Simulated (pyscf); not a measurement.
One elimination on the singlet surface with elements of a group swapped. ωB97M-D3(BJ)/def2-TZVP, kJ/mol, from the reactant's lowest minimum found. Optimised with ωB97X-D3(BJ)/def2-SVP in PySCF.

| step | barrier | reaction energy | imaginary mode (i cm⁻¹) |
|---|---|---|---|
| H₂N–Cr(=O)(=O)–OH → O=Cr(=O)=O + NH₃ | 151.8 | +225.6 | 1827 |
| H₂N–Mo(=O)(=O)–OH -> O=Mo(=O)=O + NH₃ | ? | ? | 1850 |

Task: Fill in the missing entries.

Result: 
- H₂N–Mo(=O)(=O)–OH -> O=Mo(=O)=O + NH₃, barrier: 181.8
- H₂N–Mo(=O)(=O)–OH -> O=Mo(=O)=O + NH₃, reaction energy: +280.6

Row 1: On the product side the descent ends in an adduct with a Cr–N contact, 245.0 kJ/mol under the separated species and 165.7 kJ/mol under the saddle at ωB97X-D3(BJ)/def2-TZVP. Row 2: On the reactant side the descent ends in a point that may be a rotor saddle (no frequency run), 10.7 kJ/mol over the lowest minimum found and 171.8 kJ/mol under the saddle at ωB97X-D3(BJ)/def2-TZVP. On the product side the descent ends in an adduct with a Mo–N contact, 251.7 kJ/mol under the separated species and 141.1 kJ/mol under the saddle at ωB97X-D3(BJ)/def2-TZVP. Each row is the saddle that its search found. Elements past Kr carry the def2 core potentials, without spin-orbit coupling.
